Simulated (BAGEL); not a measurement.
# doublet [C3H4N2]+: levels of theory compared

Aim: a comparison of 5 runs (UHF/3-21G, ROHF/6-31G*, UHF/6-31G*, ROHF/def2-SVP, UHF/def2-SVP) of doublet [C3H4N2]+. 

The calculation is run with BAGEL 1.2.2.

12 further runs of the same task are left out: 12 set aside as unsound or not needed.

### Step 1. Starting point

The species is [C3H4N2]+ (9 atoms), meant as a doublet with charge +1. As SMILES of the parent species, `[H]/N=C/CC#N`. Geometry: relaxed at GFN2-xTB. This is one conformer, not always the lowest. That shape belongs to the parent species and isn't relaxed for this state.

Bond lengths: N1–C2 1.142 Å, C2–C3 1.442 Å, C3–C4 1.503 Å, C4–N5 1.250 Å, C3–H6 1.093 Å, C3–H7 1.095 Å, C4–H8 1.099 Å, N5–H9 1.017 Å. Some angles: N1–C2–C3 179.3°, C2–C3–C4 110.3°, C3–C4–N5 119.2°, C2–C3–H6 109.7°, C2–C3–H7 108.3°, C4–C3–H6 109.3°, C4–C3–H7 109.6°, C3–C4–H8 114.8°, N5–C4–H8 126.0°, C4–N5–H9 116.3°.

### Step 2. The energy at UHF/3-21G (density fitting with qzvpp-jkfit) (run 1)

calc.json reads:

```json
{ "bagel": [

{
  "title": "molecule",
  "basis": "3-21g",
  "df_basis": "qzvpp-jkfit",
  "angstrom": true,
  "geometry": [
    { "atom": "N", "xyz": [      -1.174250,       2.029710,       1.394490 ] },
    { "atom": "C", "xyz": [      -0.486960,       1.173630,       1.079240 ] },
    { "atom": "C", "xyz": [       0.365820,       0.082590,       0.678420 ] },
    { "atom": "C", "xyz": [      -0.139100,      -0.533490,      -0.595880 ] },
    { "atom": "N", "xyz": [       0.628670,      -0.615020,      -1.579120 ] },
    { "atom": "H", "xyz": [       1.384080,       0.448160,       0.524920 ] },
    { "atom": "H", "xyz": [       0.361360,      -0.668230,       1.475770 ] },
    { "atom": "H", "xyz": [      -1.182750,      -0.874730,      -0.560750 ] },
    { "atom": "H", "xyz": [       0.243130,      -1.042610,      -2.417100 ] }
  ]
},

{ "title": "uhf", "charge": 1, "nopen": 1 },

{ "title": "print", "file": "orbitals.molden", "orbitals": true }

]}
```

Started as:

```console
BAGEL_NUM_THREADS=1 BAGEL calc.json > calc.out
```

The program printed:

```text
* using 1 threads per process

  ===============================================================
  ===============================================================

  *** Geometry ***

  { "atom" : "N", "xyz" : [     -2.219011,      3.835596,      2.635204 ] },
  { "atom" : "C", "xyz" : [     -0.920221,      2.217839,      2.039468 ] },
  { "atom" : "C", "xyz" : [      0.691300,      0.156072,      1.282028 ] },
  { "atom" : "C", "xyz" : [     -0.262861,     -1.008150,     -1.126050 ] },
  { "atom" : "N", "xyz" : [      1.188014,     -1.162219,     -2.984104 ] },
  { "atom" : "H", "xyz" : [      2.615532,      0.846900,      0.991955 ] },
  { "atom" : "H", "xyz" : [      0.682871,     -1.262772,      2.788801 ] },
  { "atom" : "H", "xyz" : [     -2.235074,     -1.653000,     -1.059664 ] },
  { "atom" : "H", "xyz" : [      0.459449,     -1.970247,     -4.567657 ] },

  Number of auxiliary basis functions:      451

  Since a DF basis is specified, we compute 2- and 3-index integrals:
    o Being stored without compression. Storage requirement is 0.010 GB

  Number of basis functions:       53
  Number of electrons      :       36

    * METHOD: MOLECULE                             0.15

  *** Open-shell HF ***

  === Nuclear Repulsion ===
   142.1437217731

      * DIIS with orbital gradients will be used.

  === UHF iteration (3-21g) ===
      0       -222.92942532          0.05827974           0.06
      1       -223.02314595          0.05686403           0.06
      2       -223.04488208          0.05542479           0.06
      3       -223.18975115          0.00437139           0.07
      4       -223.19591100          0.00264323           0.06
      5       -223.19860351          0.00123809           0.06
[... 27 lines of this table left out ...]
     33       -223.20106165          0.00000001           0.07
     34       -223.20106165          0.00000001           0.06
    * SCF iteration converged.

    * S^2 (UHF) is 0.8638

    * Permanent dipole moment:
           (   -0.859541,     2.629594,     2.219160) a.u.

    * METHOD: UHF                                  2.35

    * METHOD: PRINT                                0.01

  ===============================================================
```

Run time: 2.7 s. Hardware: 1 thread of Arm Neoverse V2, shared host.

### Step 3. A single-point energy at ROHF/6-31G(d) (density fitting with qzvpp-jkfit, spherical functions) (run 2)

input.json reads:

```json
{ "bagel" : [

{
  "title" : "molecule",
  "basis" : "6-31gs.json",
  "df_basis" : "qzvpp-jkfit",
  "angstrom" : true,
  "geometry" : [
    { "atom" : "N", "xyz" : [   -1.174250,    2.029710,    1.394490 ] },
    { "atom" : "C", "xyz" : [   -0.486960,    1.173630,    1.079240 ] },
    { "atom" : "C", "xyz" : [    0.365820,    0.082590,    0.678420 ] },
    { "atom" : "C", "xyz" : [   -0.139100,   -0.533490,   -0.595880 ] },
    { "atom" : "N", "xyz" : [    0.628670,   -0.615020,   -1.579120 ] },
    { "atom" : "H", "xyz" : [    1.384080,    0.448160,    0.524920 ] },
    { "atom" : "H", "xyz" : [    0.361360,   -0.668230,    1.475770 ] },
    { "atom" : "H", "xyz" : [   -1.182750,   -0.874730,   -0.560750 ] },
    { "atom" : "H", "xyz" : [    0.243130,   -1.042610,   -2.417100 ] }
  ]
},
{ "title" : "rohf", "charge" : 1, "nopen" : 1 },
{ "title" : "print", "file" : "orbitals.molden", "orbitals" : true }

]}
```

The basis set 6-31G* is read from a file made from the Basis Set Exchange's data (not shown).

Started as:

```console
BAGEL_NUM_THREADS=1 BAGEL input.json > input.out
```

The program printed:

```text
* using 1 threads per process

  ===============================================================
  ===============================================================

  *** Geometry ***

  { "atom" : "N", "xyz" : [     -2.219011,      3.835596,      2.635204 ] },
  { "atom" : "C", "xyz" : [     -0.920221,      2.217839,      2.039468 ] },
  { "atom" : "C", "xyz" : [      0.691300,      0.156072,      1.282028 ] },
  { "atom" : "C", "xyz" : [     -0.262861,     -1.008150,     -1.126050 ] },
  { "atom" : "N", "xyz" : [      1.188014,     -1.162219,     -2.984104 ] },
  { "atom" : "H", "xyz" : [      2.615532,      0.846900,      0.991955 ] },
  { "atom" : "H", "xyz" : [      0.682871,     -1.262772,      2.788801 ] },
  { "atom" : "H", "xyz" : [     -2.235074,     -1.653000,     -1.059664 ] },
  { "atom" : "H", "xyz" : [      0.459449,     -1.970247,     -4.567657 ] },

  Number of auxiliary basis functions:      451

  Since a DF basis is specified, we compute 2- and 3-index integrals:
    o Being stored without compression. Storage requirement is 0.022 GB

  Number of basis functions:       78
  Number of electrons      :       36

    * METHOD: MOLECULE                             0.20

  *** Open-shell HF ***

  === Nuclear Repulsion ===
   142.1437217731

      * DIIS with orbital gradients will be used.

  === ROHF iteration (6-31gs.json) ===
      0       -224.09785627          0.05037968           0.10
      1       -224.19425619          0.05036437           0.10
      2       -224.22354237          0.04692932           0.10
      3       -224.43205352          0.00415918           0.10
      4       -224.44088168          0.00238911           0.10
      5       -224.44495885          0.00120645           0.11
[... 22 lines of this table left out ...]
     28       -224.44648678          0.00000001           0.11
     29       -224.44648678          0.00000001           0.11
    * SCF iteration converged.

    * S^2 (ROHF) is 0.7500

    * Permanent dipole moment:
           (   -0.881015,     2.637253,     2.170554) a.u.

    * METHOD: ROHF                                 3.34

    * METHOD: PRINT                                0.01

  ===============================================================
```

Run time: 3.9 s. Hardware: 1 thread of Arm Neoverse V2, shared host; peak memory 0.1 GiB.

Runs 3 to 4 aren't shown in full; the table further down has their settings and results.

### Step 4. The energy at UHF/def2-SVP (density fitting with qzvpp-jkfit) (run 5)

job.json reads:

```json
{ "bagel" : [

{
  "title" : "molecule",
  "basis" : "svp",
  "df_basis" : "qzvpp-jkfit",
  "angstrom" : true,
  "geometry" : [
    { "atom" : "N", "xyz" : [      -1.174250,       2.029710,       1.394490 ] },
    { "atom" : "C", "xyz" : [      -0.486960,       1.173630,       1.079240 ] },
    { "atom" : "C", "xyz" : [       0.365820,       0.082590,       0.678420 ] },
    { "atom" : "C", "xyz" : [      -0.139100,      -0.533490,      -0.595880 ] },
    { "atom" : "N", "xyz" : [       0.628670,      -0.615020,      -1.579120 ] },
    { "atom" : "H", "xyz" : [       1.384080,       0.448160,       0.524920 ] },
    { "atom" : "H", "xyz" : [       0.361360,      -0.668230,       1.475770 ] },
    { "atom" : "H", "xyz" : [      -1.182750,      -0.874730,      -0.560750 ] },
    { "atom" : "H", "xyz" : [       0.243130,      -1.042610,      -2.417100 ] }
  ]
},

{ "title" : "uhf", "charge" : 1, "nopen" : 1 },

{ "title" : "print", "file" : "orbitals.molden", "orbitals" : true }

]}
```

Started as:

```console
BAGEL_NUM_THREADS=1 BAGEL job.json > job.out
```

The program printed:

```text
* using 1 threads per process

  ===============================================================
  ===============================================================

  *** Geometry ***

  { "atom" : "N", "xyz" : [     -2.219011,      3.835596,      2.635204 ] },
  { "atom" : "C", "xyz" : [     -0.920221,      2.217839,      2.039468 ] },
  { "atom" : "C", "xyz" : [      0.691300,      0.156072,      1.282028 ] },
  { "atom" : "C", "xyz" : [     -0.262861,     -1.008150,     -1.126050 ] },
  { "atom" : "N", "xyz" : [      1.188014,     -1.162219,     -2.984104 ] },
  { "atom" : "H", "xyz" : [      2.615532,      0.846900,      0.991955 ] },
  { "atom" : "H", "xyz" : [      0.682871,     -1.262772,      2.788801 ] },
  { "atom" : "H", "xyz" : [     -2.235074,     -1.653000,     -1.059664 ] },
  { "atom" : "H", "xyz" : [      0.459449,     -1.970247,     -4.567657 ] },

  Number of auxiliary basis functions:      451

  Since a DF basis is specified, we compute 2- and 3-index integrals:
    o Being stored without compression. Storage requirement is 0.029 GB

  Number of basis functions:       90
  Number of electrons      :       36

    * METHOD: MOLECULE                             0.20

  *** Open-shell HF ***

  === Nuclear Repulsion ===
   142.1437217731

      * DIIS with orbital gradients will be used.

  === UHF iteration (svp) ===
      0       -224.02987516          0.03341590           0.12
      1       -224.14769598          0.03006230           0.12
      2       -224.17545493          0.02725181           0.13
      3       -224.27105488          0.00299032           0.13
      4       -224.27763485          0.00163927           0.12
      5       -224.28035434          0.00085058           0.12
[... 24 lines of this table left out ...]
     30       -224.28248254          0.00000001           0.13
     31       -224.28248254          0.00000001           0.13
    * SCF iteration converged.

    * S^2 (UHF) is 0.8375

    * Permanent dipole moment:
           (   -0.949095,     2.633957,     2.215580) a.u.

    * METHOD: UHF                                  4.23

    * METHOD: PRINT                                0.01

  ===============================================================
```

It took 4.8 s on 1 thread of Arm Neoverse V2, shared host; peak memory 0.11 GiB.

### Step 5. The series

```csv
run,level,energy (Eh),⟨S²⟩,wall time
1,UHF/3-21G (density fitting with qzvpp-jkfit),-223.201062,0.864,2.7 s
2,"ROHF/6-31G* (density fitting with qzvpp-jkfit, spherical functions)",-224.446487,0.750,3.9 s
3,"UHF/6-31G* (density fitting with qzvpp-jkfit, spherical functions)",-224.453275,0.837,3.9 s
4,ROHF/def2-SVP (density fitting with qzvpp-jkfit),-224.275567,0.750,4.2 s
5,UHF/def2-SVP (density fitting with qzvpp-jkfit),-224.282483,0.838,4.8 s
```

### Step 6. Outcome

```
           quantity          value
run 5: total energy  -224.28248 Eh
        run 5: ⟨S²⟩          0.838
```

In words: Spin contamination of the reference: run 1 ⟨S²⟩ = 0.86. All runs together took 20 s, the longest 4.8 s.
